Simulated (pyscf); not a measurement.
A first-order saddle from PySCF, ωB97X-D3(BJ)/def2-SVP:

```xyz
7

F     -0.0045    -0.3494     0.3242
N     -1.8562    -0.8818    -0.4131
F     -1.7582    -2.0766     0.0821
F     -2.4798    -0.1874     0.4793
F     -0.9633     1.6393    -1.1861
Ge     0.3494     0.4693    -1.3095
F      1.7038     1.4556    -0.8194
```
Charge 0, spin multiplicity 1.

Surface: singlet, charge 0. Lowest wavenumbers (cm⁻¹): 407i, 51, 71, 128, 148.

Question: Name the species on either side of this saddle.

Answer: F–N(F)–F (SMILES FN(F)F) + F–Ge:–F (SMILES [F][Ge][F]) [singlet] ⇌ F–N(F)–Ge(F)(F)–F (SMILES F[N](F)[Ge]([F])([F])[F]), an insertion read from left to right: F–N broken and F–Ge, Ge–N formed. At ωB97M-D3(BJ)/def2-TZVP it lies +37.3 kcal/mol from the left side (each side as separated species at their lowest minima found). This is the saddle that the search found; another between the same sides may lie lower. A restricted solution here is unstable towards spin polarisation, so biradical character is likely and single-reference numbers are less safe. Elements up to Kr have no core potential and no relativistic terms here.
